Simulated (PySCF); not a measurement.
Gas-phase reaction: 4 AlCl₃.H₂O → 2 AlCl₂OH + O₂ + 2 AlH₃ + 4 Cl₂

Computed with PySCF (xtb for GFN2) and rigid-rotor harmonic-oscillator thermochemistry at 1 bar. † marks an energy on the PBE0/def2-TZVP geometry and frequencies; other levels use their own. 6-31G* has spherical d functions here. Open shells (unrestricted): O₂ (multiplicity 3); the rest are closed-shell singlets. GFN2 has no spin-polarisation term. B3LYP is the form with VWN-RPA correlation. Adducts (AlCl₃.H₂O) have no counterpoise correction, and HF, PBE, BLYP, B3LYP and PBE0 lack dispersion. AlCl₃.H₂O, AlCl₂OH, AlH₃: computed as isolated molecules; such fragments, hydroxides, amides, oligomers or adducts are transient or little studied in the gas. Warning, point group unlike the PBE0 one: AlCl₂OH (GFN2-xTB).

```
level              ΔH°(298 K), kJ
-----------------  --------------
B3LYP/6-31G*                 2424
GFN2-xTB                     2086
HF/6-31G*                     ___
M06-2X/def2-TZVP†            2599
PBE0/def2-SVP†                ___
```

What belongs in the gaps?


- HF/6-31G*, ΔH°(298 K), kJ: 2545
- PBE0/def2-SVP†, ΔH°(298 K), kJ: 2648
